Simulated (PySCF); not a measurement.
A series of substituents X on one scaffold: ethyl-X. Isolated molecules, 0 K electronic values unless said otherwise. One relaxed conformer stands for each flexible species; it need not be the lowest. Strings in code marks are SMILES.

Calculation: PySCF with B3LYP-D3(BJ)/def2-TZVP. All candidates: neutral, multiplicity 1. B3LYP has the VWN-RPA correlation part, as in Gaussian. Delta-SCF ions had no search for a lower state. Excitations are Tamm–Dancoff values on a coarser integration grid. The basis has no diffuse functions, so Rydberg states are missing or too high.

The T1 excitation (TDA) comes out as 5.08 eV and the HOMO comes out as -6.37 eV. The vertical ionisation energy (Delta-SCF) is 8.74 eV.

Which member has these values?
(A) `CC[S@](C)=O` (C–C–S–O torsion 44°)
(B) `CCC(C)C` (C–C–C–C torsion 173°)
(C) `CCC=O` (C–C–C–O torsion 124°)
(D) `[C-]#[N+]CC`

A, `CC[S@](C)=O` (C–C–S–O torsion 44°). The others give `CCC=O` (C–C–C–O torsion 124°): 3.66 eV, -7.17 eV, 9.89 eV; `[C-]#[N+]CC`: 5.94 eV, -8.36 eV, 11.21 eV; `CCC(C)C` (C–C–C–C torsion 173°): 8.31 eV, -8.61 eV, 10.77 eV
